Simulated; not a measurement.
# C6H10 (Bicyclo[3.1.0]hexane) at HF/3-21G

Aim: the vertical ionisation energy of C6H10 (Bicyclo[3.1.0]hexane) at HF/3-21G, from 2 runs. 

The calculation is run with an electronic-structure code.

22 further runs of the same task are left out: 22 set aside as unsound or not needed. Runs told in other sessions of the task aren't counted.

## (1) The structure to begin with

C6H10 has 16 atoms, charge 0, and is taken as a singlet. As SMILES, `C1CC2CC2C1`. The shape is that of a PBE0-D4/def2-TZVP optimisation. 

Some bond lengths: C1–C2 1.534 Å, C2–C3 1.512 Å, C3–C4 1.499 Å, C3–C5 1.504 Å, C4–C5 1.499 Å, C1–C6 1.534 Å, C5–C6 1.512 Å, C1–H7 1.091 Å, C1–H8 1.093 Å, C2–H9 1.094 Å, C2–H10 1.095 Å, C3–H11 1.084 Å, C4–H12 1.084 Å, C4–H13 1.083 Å, C5–H14 1.084 Å, C6–H15 1.095 Å. Some angles: C1–C2–C3 104.7°, C2–C1–C6 105.1°, C2–C3–C4 117.4°, C2–C3–C5 107.9°, C4–C3–C5 59.9°, C3–C4–C5 60.2°, C3–C5–C4 59.9°, C3–C5–C6 107.9°, C4–C5–C6 117.4°, C1–C6–C5 104.7°.

## (2) The energy at HF/3-21G

Input file in.yaml:

```yaml
crystal:
  periodic: [false, false, false]
  atoms:
    - {symbol: C, position_ang: [-0.902330, 0.935380, 0.453220]}
    - {symbol: C, position_ang: [0.385140, 0.558530, 1.196960]}
    - {symbol: C, position_ang: [1.020820, -0.514800, 0.343250]}
    - {symbol: C, position_ang: [0.132360, -1.613760, -0.156930]}
    - {symbol: C, position_ang: [0.417320, -0.430540, -1.032180]}
    - {symbol: C, position_ang: [-0.591810, 0.694900, -1.029500]}
    - {symbol: H, position_ang: [-1.217000, 1.960950, 0.654120]}
    - {symbol: H, position_ang: [-1.723020, 0.289280, 0.773770]}
    - {symbol: H, position_ang: [0.190970, 0.236930, 2.224250]}
    - {symbol: H, position_ang: [1.060890, 1.418710, 1.248780]}
    - {symbol: H, position_ang: [2.074350, -0.730720, 0.475270]}
    - {symbol: H, position_ang: [-0.857680, -1.728970, 0.270430]}
    - {symbol: H, position_ang: [0.609250, -2.548790, -0.423470]}
    - {symbol: H, position_ang: [1.025220, -0.584220, -1.915830]}
    - {symbol: H, position_ang: [-0.132960, 1.585340, -1.471970]}
    - {symbol: H, position_ang: [-1.491530, 0.471760, -1.610170]}
basis:
  gaussian:
    orbitals: 3-21G.json
hamiltonian:
  xc: hf
accuracy: high
output: {orbitals: {seedname: orbitals}}
```

The basis set 3-21G is read from a file made from the Basis Set Exchange's data (not shown).

Command:

```bash
$ dft run in.yaml --threads 1 --pin off --max-ram 3480MiB --events-out events.jsonl --progress --plain --runs-dir runs
```

The log of the run:

```text
Warning: RAYON_NUM_THREADS=1 ignored (pool sized by the plan → 1); use --threads N
Functional definition: HF
  name "HF"
  exchange = exact_x
  correlation = 0
1934 factors; integrals over basis functions are off by at most 3.5e-9 eV
mean field evaluation 1: about -6302.2666 eV, gradient 2.7e1 eV
mean field evaluation 2: about -6302.9240 eV, gradient 2.7e1 eV
mean field evaluation 4: about -6304.9299 eV, gradient 3.0e0 eV
mean field evaluation 8: about -6304.9511 eV, gradient 1.4e-4 eV
mean field -6304.95110110 eV, -231.7026793161 hartree, gradient 1.2e-8 eV, S^2 0.000000; 0 other end points of the search recorded, 0 dependent functions left out
reference -6304.95110110 eV, -231.7026793161 hartree; 23, 23 occupied and 51, 51 virtual orbitals, 1934 factors
Total energy: -6304.95110110 eV, -231.7026793161 hartree
```


## (3) The doublet cation at the same level

Input file run.yaml:

```yaml
crystal:
  periodic: [false, false, false]
  atoms:
    - {symbol: C, position_ang: [-0.902330, 0.935380, 0.453220]}
    - {symbol: C, position_ang: [0.385140, 0.558530, 1.196960]}
    - {symbol: C, position_ang: [1.020820, -0.514800, 0.343250]}
    - {symbol: C, position_ang: [0.132360, -1.613760, -0.156930]}
    - {symbol: C, position_ang: [0.417320, -0.430540, -1.032180]}
    - {symbol: C, position_ang: [-0.591810, 0.694900, -1.029500]}
    - {symbol: H, position_ang: [-1.217000, 1.960950, 0.654120]}
    - {symbol: H, position_ang: [-1.723020, 0.289280, 0.773770]}
    - {symbol: H, position_ang: [0.190970, 0.236930, 2.224250]}
    - {symbol: H, position_ang: [1.060890, 1.418710, 1.248780]}
    - {symbol: H, position_ang: [2.074350, -0.730720, 0.475270]}
    - {symbol: H, position_ang: [-0.857680, -1.728970, 0.270430]}
    - {symbol: H, position_ang: [0.609250, -2.548790, -0.423470]}
    - {symbol: H, position_ang: [1.025220, -0.584220, -1.915830]}
    - {symbol: H, position_ang: [-0.132960, 1.585340, -1.471970]}
    - {symbol: H, position_ang: [-1.491530, 0.471760, -1.610170]}
basis:
  gaussian:
    orbitals: 3-21G.json
total_charge: 1
magnetization:
  spin_polarized: true
  initial_magnetization: 1
hamiltonian:
  xc: hf
accuracy: high
output:
  orbitals: {seedname: orbitals}
```

The basis set 3-21G is read from a file made from the Basis Set Exchange's data (not shown).

Command:

```bash
$ dft run run.yaml --threads 1 --pin off --max-ram 3480MiB --events-out events.jsonl --progress --plain --runs-dir runs
```

The log of the run:

```text
Warning: RAYON_NUM_THREADS=1 ignored (pool sized by the plan → 1); use --threads N
Functional definition: HF
  name "HF"
  exchange = exact_x
  correlation = 0
1929 factors; integrals over basis functions are off by at most 3.3e-9 eV
mean field evaluation 1: about -6291.6098 eV, gradient 2.4e1 eV
mean field evaluation 2: about -6292.2510 eV, gradient 2.4e1 eV
mean field evaluation 4: about -6295.5824 eV, gradient 2.8e0 eV
mean field evaluation 8: about -6295.8938 eV, gradient 3.5e-1 eV
mean field evaluation 16: about -6295.8970 eV, gradient 2.2e-8 eV
mean field evaluation 32: about -6295.7070 eV, gradient 3.4e-1 eV
mean field evaluation 64: about -6295.5330 eV, gradient 2.7e-1 eV
mean field evaluation 96: about -6294.9602 eV, gradient 2.8e0 eV
mean field -6295.89697249 eV, -231.3699462267 hartree, gradient 2.8e-8 eV, S^2 0.769685; 2 other end points of the search recorded, 0 dependent functions left out
reference -6295.89697249 eV, -231.3699462267 hartree; 23, 22 occupied and 51, 52 virtual orbitals, 1929 factors
Total energy: -6295.89697249 eV, -231.3699462267 hartree
```


## (4) Results

Level: HF/3-21G.

| quantity | value |
| --- | --- |
| singlet C6H10: total energy | -231.70268 Eh |
| singlet C6H10: HOMO energy | -10.48 eV |
| singlet C6H10: LUMO energy | 7.00 eV |
| singlet C6H10: HOMO–LUMO gap | 17.49 eV |
| doublet cation: total energy | -231.36995 Eh |
| doublet cation: HOMO energy (highest over α and β) | -17.42 eV |
| doublet cation: LUMO energy (lowest over α and β) | -7.55 eV |
| doublet cation: ⟨S²⟩ | 0.770 |
| vertical ionisation energy (to the doublet cation) | 9.054 eV |

**Reading.** Removing an electron at fixed nuclei costs 9.05 eV (209 kcal/mol). The negative HOMO energy of the first species, 10.48 eV, lies 1.43 eV above that difference.

Run times: of two timed runs behind this (inputs of 16 atoms), the shorter needed 2.2 s of wall time and the longer 5.7 s, on one thread of AMD EPYC 7R43 (Zen 3). The hosts were shared with other jobs. The program was a development build.
